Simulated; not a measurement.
A nudged elastic band was laid between two geometries of C₂H₄ClF (8 atoms, charge 0, multiplicity 1).

Level of theory: RKS B3LYP-D4/STO-3G.

```yaml
movable_images: 7
climbing_image: yes
spring: 5.0 eV/Å²
optimiser: quadratic models (default)
start_path: through a guess of the saddle point
force_threshold: 0.03 eV/Å
iteration_limit: 60
end_points: relaxed
```

Image 0:

```xyz
8
Properties=species:S:1:pos:R:3
Cl -1.652 -1.304 0.515
C -0.623 0.012 -0.390
F -0.481 -0.344 -1.718
H -1.235 0.947 -0.289
C 0.754 0.145 0.341
H 1.305 -0.805 0.289
H 1.347 0.938 -0.144
H 0.585 0.411 1.395
```

Image 8:

```xyz
8
Properties=species:S:1:pos:R:3
Cl -1.066 -1.294 2.122
C -0.233 0.460 -0.958
F -0.522 -0.378 -1.985
H -0.861 1.378 -0.923
C 0.702 0.184 -0.005
H 1.375 -0.676 -0.106
H 0.965 0.953 0.728
H -0.361 -0.628 1.127
```

(1) Which bonds break or form, and what moves?

(2) What energy profile does the band end with?

(3) What is the geometry of the highest image?

Results:

(1) Bonds broken: Cl1–C2, C5–H8. Bonds formed: Cl1–H8. C2H4ClF becomes C2H3F + ClH.

(2) The forces met the threshold. The highest image is number 5 of 0 to 8, 285.7 kJ/mol above the first end and 100.3 kJ/mol above the last; the last end lies 185.4 kJ/mol above the first. Neighbouring images differ by up to 1.7 eV, so the band resolves the path poorly. A vibrational analysis at the climbing image gives one clearly imaginary mode, 1461i cm⁻¹: a first-order saddle point. The orbitals stay closed-shell, which can raise the energy where a bond breaks towards radicals; this wasn't checked here. Limits of this set-up: minimal basis.

| image | path coordinate (Å) | energy (kJ/mol) | Cl1–C2 (Å) | C5–H8 (Å) | Cl1–H8 (Å) |
| --- | --- | --- | --- | --- | --- |
| 0 | 0.00 | 0.0 | 1.90 | 1.10 | 2.95 |
| 1 | 0.50 | 2.4 | 1.90 | 1.10 | 2.81 |
| 2 | 0.99 | 7.0 | 1.90 | 1.10 | 2.72 |
| 3 | 1.49 | 17.4 | 1.92 | 1.09 | 2.45 |
| 4 | 1.98 | 125.3 | 2.19 | 1.11 | 1.97 |
| 5 | 2.48 | 285.7 | 2.67 | 1.27 | 1.69 |
| 6 | 2.97 | 209.9 | 3.02 | 1.71 | 1.41 |
| 7 | 3.47 | 189.1 | 3.40 | 1.82 | 1.38 |
| 8 | 3.96 | 185.4 | 3.64 | 1.75 | 1.39 |

(3) 
```xyz
8
Properties=species:S:1:pos:R:3
Cl -1.499 -0.938 1.387
C -0.360 0.235 -0.720
F -0.591 -0.679 -1.670
H -1.091 1.080 -0.686
C 0.775 0.143 0.180
H 1.570 -0.544 -0.138
H 1.123 1.112 0.563
H 0.073 -0.410 1.084
```

Run time: 100 s on 1 thread of Arm Neoverse V1, on a shared host, peak memory 0.19 GiB.
